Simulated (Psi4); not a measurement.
# CH3NO (SMILES C=NO): B3LYP/6-31G(d) (spherical functions)

Aim: the energy change on altering one bond length of CH3NO at B3LYP/6-31G* (spherical functions), from 2 runs. 

The calculation is run with Psi4 1.11.

### Step 1. The structure to begin with

CH3NO: 6 atoms, total charge 0, spin state singlet. As SMILES, `C=NO`. Geometry: relaxed at PBE0-D4/def2-TZVP. This is one conformer, not always the lowest.

Bond lengths: C1–N2 1.263 Å, N2–O3 1.378 Å, C1–H4 1.083 Å, C1–H5 1.089 Å, O3–H6 0.961 Å. Angles: C1–N2–O3 112.0°, N2–C1–H4 116.5°, N2–C1–H5 122.7°, N2–O3–H6 103.2°, H4–C1–H5 120.7°.

### Step 2. A single-point energy at B3LYP/6-31G(d) (spherical functions)

Contents of input.json:

```json
{
  "schema_name": "qcschema_input",
  "schema_version": 1,
  "molecule": {
    "schema_name": "qcschema_molecule",
    "schema_version": 2,
    "symbols": ["C", "N", "O", "H", "H", "H"],
    "geometry": [-1.21218372, 0.51978807, -1.00060998, -0.11408277, -1.11191485, 0.35141347, 2.063751, -0.17787992, 1.43212894, -2.94383425, -0.06939074, -1.91880901, -0.48499821, 2.42869491, -1.25281283, 2.69132905, -1.58931636, 2.38867051],
    "molecular_charge": 0,
    "molecular_multiplicity": 1,
    "fix_symmetry": "c1"
  },
  "driver": "energy",
  "model": {
    "method": "b3lyp",
    "basis": "6-31G*"
  },
  "keywords": {
    "puream": true,
    "e_convergence": 1e-09,
    "d_convergence": 1e-08,
    "scf_type": "pk",
    "dft_radial_points": 99,
    "dft_spherical_points": 590,
    "scf_properties": ["DIPOLE", "QUADRUPOLE", "WIBERG_LOWDIN_INDICES"]
  }
}
```

Launch:

```console
$ psi4 --qcschema input.json -n 1 --memory 2200MB
```

stdout, cut to the lines that bear on the results:

```text
[...]
  Running in c1 symmetry.
[...]
  Nuclear repulsion =   71.337756230480039
[...]
  Multiplicity = 1
[...]
  Nalpha       = 12
  Nbeta        = 12
[...]
    Number of basis functions: 48
[...]
   @RKS iter   1:  -169.66941519452104   -3.14538e-01   1.09634e-02 ADIIS/DIIS
[...]
   @RKS iter  11:  -169.80372849293963   -2.27374e-13   1.75501e-09 DIIS
[...]
    Orbital Energies [Eh]
    ---------------------
    Doubly Occupied:
       1A    -19.183255     2A    -14.385983     3A    -10.207792
       4A     -1.093154     5A     -0.861707     6A     -0.610616
       7A     -0.531548     8A     -0.465438     9A     -0.418669
      10A     -0.412429    11A     -0.276773    12A     -0.263216
[...]
  @RKS Final Energy:  -169.80372849293963
   => Energetics <=
    Nuclear Repulsion Energy =             71.3377562304800392
    One-Electron Energy =                -372.0694578171061835
    Two-Electron Energy =                 148.7301896543248461
    DFT Exchange-Correlation Energy =     -17.8022165606382963
    Empirical Dispersion Energy =           0.0000000000000000
    VV10 Nonlocal Energy =                  0.0000000000000000
    Total Energy =                       -169.8037284929396264
[...]
 Multipole Moments:
 ------------------------------------------------------------------------------------
     Multipole            Electronic (a.u.)      Nuclear  (a.u.)        Total (a.u.)
 ------------------------------------------------------------------------------------
 L = 1.  Multiply by 2.5417464519 to convert [e a0] to [Debye]
 Dipole X            :          0.8933404           -0.8937618           -0.0004214
 Dipole Y            :         -0.7541937            0.7604033            0.0062096
 Dipole Z            :          0.8798724           -0.8825308           -0.0026585
 Magnitude           :                                                    0.0067679
 L = 2.  Multiply by 1.3450342976 to convert [e a0^2] to [Debye ang]
 Quadrupole XX       :        -68.4536011           56.6869603          -11.7666408
 Quadrupole XY       :          7.5618466           -9.4023606           -1.8405140
[...]
```

The result, in JSON:

```text
{
 "driver": "energy",
 "model": {
  "method": "b3lyp",
  "basis": "6-31G*"
 },
 "success": true,
 "return_result": -169.80372849293963,
 "properties": {
  "calcinfo_nbasis": 48,
  "calcinfo_nmo": 48,
  "calcinfo_nalpha": 12,
  "calcinfo_nbeta": 12,
  "calcinfo_natom": 6,
  "nuclear_repulsion_energy": 71.33775623048004,
  "return_energy": -169.80372849293963,
  "scf_one_electron_energy": -372.0694578171062,
  "scf_two_electron_energy": 148.73018965432485,
  "scf_xc_energy": -17.802216560638296,
  "scf_dipole_moment": [-0.0004213690574534912, 0.006209598779892467, -0.002658459308630956],
  "scf_total_energy": -169.80372849293963,
  "scf_iterations": 11
 }
}
```

It took 8.7 s on 1 thread of Intel Xeon Platinum 8375C at 2.90GHz (Ice Lake), shared host; peak memory 0.67 GiB.

### Step 3. The distorted shape: energy and forces at B3LYP/6-31G(d) (spherical functions)

Contents of job.py:

```python
import psi4

psi4.set_memory(2200000000)
psi4.set_num_threads(1)
psi4.core.set_output_file('output.dat', False)

mol = psi4.geometry("""
C
N 1 1.262977
O 2 1.378233 1 111.99986
H 1 1.6246 2 116.52661 3 -179.99936
H 1 1.089171 2 122.74686 3 0.00093
H 3 0.961441 2 103.22024 1 179.99954
units angstrom
symmetry c1
""")

psi4.set_options({
    'basis': '6-31G*',
    'puream': True,
    'e_convergence': 1e-09,
    'd_convergence': 1e-08,
    'scf_type': 'pk',
    'dft_radial_points': 99,
    'dft_spherical_points': 590,
})

e_tot, wfn = psi4.gradient("b3lyp", molecule=mol, return_wfn=True)
psi4.oeprop(wfn, "MULLIKEN_CHARGES", "QUADRUPOLE", "WIBERG_LOWDIN_INDICES")
print('gradient / Eh bohr^-1')
print(e_tot.np.round(6))
print(f'energy = {wfn.energy():.10f} Eh')
```

Launch:

```console
$ python job.py
```

output.dat, cut to the lines that bear on the results:

```text
[...]
  Running in c1 symmetry.
[...]
  Nuclear repulsion =   69.752146419887637
[...]
  Multiplicity = 1
[...]
  Nalpha       = 12
  Nbeta        = 12
[...]
    Number of basis functions: 48
[...]
   @RKS iter   1:  -169.55761500350314   -3.60163e-01   1.16993e-02 ADIIS/DIIS
[...]
   @RKS iter  11:  -169.72537729352189   -1.08002e-12   4.95012e-09 DIIS
[...]
  @RKS Final Energy:  -169.72537729352189
   => Energetics <=
    Nuclear Repulsion Energy =             69.7521464198876373
    One-Electron Energy =                -368.8086517109339866
    Two-Electron Energy =                 147.0229508036871664
    DFT Exchange-Correlation Energy =     -17.6918228061627119
    Empirical Dispersion Energy =           0.0000000000000000
    VV10 Nonlocal Energy =                  0.0000000000000000
    Total Energy =                       -169.7253772935218876
[...]
  -Total Gradient:
     Atom            X                  Y                   Z
    ------   -----------------  -----------------  -----------------
       1       -0.000000156483    -0.072615417866     0.030662292304
       2       -0.000001217679    -0.023704450016     0.008393143565
       3        0.000000592403     0.017944438334     0.003117578394
       4        0.000001240719     0.085594041879    -0.041863669126
       5       -0.000000532027    -0.005166864374     0.008451805913
       6        0.000000072892    -0.002051329905    -0.008758194794
[...]
 Multipole Moments:
 ------------------------------------------------------------------------------------
     Multipole            Electronic (a.u.)      Nuclear  (a.u.)        Total (a.u.)
 ------------------------------------------------------------------------------------
 L = 1.  Multiply by 2.5417464519 to convert [e a0] to [Debye]
 Dipole X            :         -0.0000063            0.0000078            0.0000015
 Dipole Y            :         -0.8959298            0.7524381           -0.1434917
 Dipole Z            :          1.7302056           -1.6425251            0.0876805
 Magnitude           :                                                    0.1681599
 L = 2.  Multiply by 1.3450342976 to convert [e a0^2] to [Debye ang]
 Quadrupole XX       :        -14.1266109            0.0000000          -14.1266109
 Quadrupole XY       :         -0.0001096            0.0001171            0.0000075
[...]
```

The script printed:

```text
gradient / Eh bohr^-1
[[-0.0000e+00 -7.2615e-02  3.0662e-02]
 [-1.0000e-06 -2.3704e-02  8.3930e-03]
 [ 1.0000e-06  1.7944e-02  3.1180e-03]
 [ 1.0000e-06  8.5594e-02 -4.1864e-02]
 [-1.0000e-06 -5.1670e-03  8.4520e-03]
 [ 0.0000e+00 -2.0510e-03 -8.7580e-03]]
energy = -169.7253772935 Eh
```

Run time: 11 s. Hardware: 1 thread of Intel Xeon Platinum 8375C at 2.90GHz (Ice Lake), shared host; peak memory 0.66 GiB.

### Step 4. Outcome

Level: B3LYP/6-31G* (spherical functions).

| quantity | value |
| --- | --- |
| first shape: total energy | -169.80373 Eh |
| first shape: dipole moment | 0.02 D |
| first shape: HOMO energy | -7.16 eV |
| first shape: LUMO energy | 0.08 eV |
| first shape: HOMO–LUMO gap | 7.24 eV |
| distorted shape: total energy | -169.72538 Eh |
| distorted shape: dipole moment | 0.43 D |
| distorted shape: HOMO energy | -7.32 eV |
| distorted shape: LUMO energy | -0.64 eV |
| distorted shape: HOMO–LUMO gap | 6.68 eV |
| distorted shape: largest force on an atom | 4.900 eV/Å |
| energy change with the C1–H4 bond stretched from 1.083 to 1.625 Å | 2.132 eV |

What this shows: With the C1–H4 bond stretched from 1.083 to 1.625 Å the energy rises by 2.13 eV (49 kcal/mol). The first shape isn't relaxed at this level, so the change isn't measured from a minimum.
